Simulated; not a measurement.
System: H₂Si, triplet (an excited state: the ground state is a singlet): symmetric bend, bond length relaxed. Scanned: H-Si-H angle. Other coordinates (Si-H bond length) were minimised at PBE0/def2-TZVP.

Calculation: the program with full CI/cc-pVDZ, frozen core.

Scanned values (°): 171.64, 165.82, 156.48, 146.01, 141.26, 131.41, 122.26, 114.59, 109.95, 102, 91.97, 85.04, 75.11, 66.93.

Task: Describe the profile: where are the wells and the tops?

Result: Lower than their neighbours: 122.26° (0.0 kcal/mol). Higher than their neighbours: 171.64° (22.0 kcal/mol, end of the scan), 66.93° (35.1 kcal/mol, end of the scan). The whole profile spans 35.1 kcal/mol.

The scan ran from 180.0 to 60.0; beyond the range shown the relaxed coordinates jump or full CI changes its symmetry label.
